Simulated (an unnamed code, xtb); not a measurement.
## C4H11P: which of two isomers lies lower

Structure a is `CCP(C)C`, a singlet and structure b is `CPC(C)C`, a singlet. Both are isolated molecules in the gas phase, relaxed with r2SCAN-D4/def2-SVP; the shapes shown needn't be the lowest conformers.

a (Å):

```yaml
atoms:
  - { symbol: C, position_ang: [-0.8545, -1.0522, -0.6962] }
  - { symbol: C, position_ang: [-0.8905, 0.4039, -0.2406] }
  - { symbol: C, position_ang: [-0.3400, 2.5000, 1.5640] }
  - { symbol: C, position_ang: [1.5451, 0.4318, 1.2254] }
  - { symbol: P, position_ang: [-0.2771, 0.6472, 1.5057] }
  - { symbol: H, position_ang: [-1.4329, -1.6979, -0.0160] }
  - { symbol: H, position_ang: [-1.2773, -1.1641, -1.7076] }
  - { symbol: H, position_ang: [0.1754, -1.4434, -0.7284] }
  - { symbol: H, position_ang: [-1.9294, 0.7798, -0.2589] }
  - { symbol: H, position_ang: [-0.3098, 1.0471, -0.9294] }
  - { symbol: H, position_ang: [0.1369, 2.8576, 2.4902] }
  - { symbol: H, position_ang: [-1.3896, 2.8336, 1.5815] }
  - { symbol: H, position_ang: [0.1665, 2.9670, 0.7014] }
  - { symbol: H, position_ang: [1.9140, 1.0304, 0.3738] }
  - { symbol: H, position_ang: [2.0917, 0.7336, 2.1329] }
  - { symbol: H, position_ang: [1.7771, -0.6288, 1.0423] }
```

b (Å):

```yaml
atoms:
  - { symbol: C, position_ang: [1.9498, -1.7369, -0.2054] }
  - { symbol: C, position_ang: [-0.1602, 0.1345, 0.5307] }
  - { symbol: C, position_ang: [0.3548, 1.0459, -0.5798] }
  - { symbol: C, position_ang: [-0.8109, 0.9398, 1.6582] }
  - { symbol: P, position_ang: [1.1151, -1.0212, 1.2936] }
  - { symbol: H, position_ang: [1.2323, -2.3815, -0.7380] }
  - { symbol: H, position_ang: [2.3459, -0.9892, -0.9085] }
  - { symbol: H, position_ang: [2.7800, -2.3785, 0.1281] }
  - { symbol: H, position_ang: [2.0899, -0.0063, 1.5728] }
  - { symbol: H, position_ang: [-0.9250, -0.5469, 0.1082] }
  - { symbol: H, position_ang: [-0.4561, 1.6913, -0.9604] }
  - { symbol: H, position_ang: [0.7522, 0.4819, -1.4371] }
  - { symbol: H, position_ang: [1.1571, 1.7055, -0.2064] }
  - { symbol: H, position_ang: [-1.2111, 0.2870, 2.4498] }
  - { symbol: H, position_ang: [-0.0816, 1.6247, 2.1243] }
  - { symbol: H, position_ang: [-1.6398, 1.5555, 1.2709] }
```

Task: Estimate E(b) − E(a) at the level CCSD(T)/def2-SVP + ΔMP2/def2-TZVPP.

Result: Calculated at CCSD(T)/def2-SVP + ΔMP2/def2-TZVPP: E(b) − E(a) = +0.223 eV, so structure a lies lower.

How the difference moves with the method:

```json
{"level": "GFN2-xTB", "geometry": "GFN2-xTB", "E(b) − E(a) (eV)": "+0.036", "departure from the last row (eV)": "−0.188", "job, with rough time for the two": "optimisation"}
{"level": "HF/STO-3G", "geometry": "GFN2-xTB", "E(b) − E(a) (eV)": "+0.361", "departure from the last row (eV)": "+0.138", "job, with rough time for the two": "single point, 2 s"}
{"level": "r2SCAN-D4/def2-SVP//GFN2-xTB", "geometry": "GFN2-xTB", "E(b) − E(a) (eV)": "+0.201", "departure from the last row (eV)": "−0.023", "job, with rough time for the two": "single point, 12 s"}
{"level": "r2SCAN-D4/def2-SVP", "geometry": "r2SCAN-D4/def2-SVP", "E(b) − E(a) (eV)": "+0.183", "departure from the last row (eV)": "−0.040", "job, with rough time for the two": "optimisation, 2.3 min"}
{"level": "HF/def2-SVP", "geometry": "r2SCAN-D4/def2-SVP", "E(b) − E(a) (eV)": "+0.172", "departure from the last row (eV)": "−0.052", "job, with rough time for the two": "part of the CCSD(T) run"}
{"level": "MP2/def2-SVP", "geometry": "r2SCAN-D4/def2-SVP", "E(b) − E(a) (eV)": "+0.119", "departure from the last row (eV)": "−0.104", "job, with rough time for the two": "part of the CCSD(T) run"}
{"level": "CCSD(T)/def2-SVP", "geometry": "r2SCAN-D4/def2-SVP", "E(b) − E(a) (eV)": "+0.100", "departure from the last row (eV)": "−0.123", "job, with rough time for the two": "single point"}
{"level": "CCSD(T)/def2-SVP + ΔMP2/def2-TZVPP", "geometry": "r2SCAN-D4/def2-SVP", "E(b) − E(a) (eV)": "+0.223", "departure from the last row (eV)": "", "job, with rough time for the two": "single point, 3.4 min"}
```

As drawn, b has 1 C–C, 1 P–H in place of 1 C–P, 1 C–H.

None of the levels shown reverses the order. The largest departure from CCSD(T)/def2-SVP + ΔMP2/def2-TZVPP is that of GFN2-xTB, 0.188 eV. The last row adds to CCSD(T) the change of the MP2 difference between the two basis sets, here +0.123 eV.

With harmonic frequencies from r2SCAN-D4/def2-SVP (ideal gas, rigid rotor, one conformer each, 298.15 K, 1 atm): on the last row, ΔE + ΔZPE = +0.210, ΔH = +0.202, ΔG = +0.214 eV.

The correlated steps freeze 9 core orbitals. Run with the unnamed code, xtb 6.7.1; the last row on 2 threads of AMD EPYC (Zen 3) on a shared host.
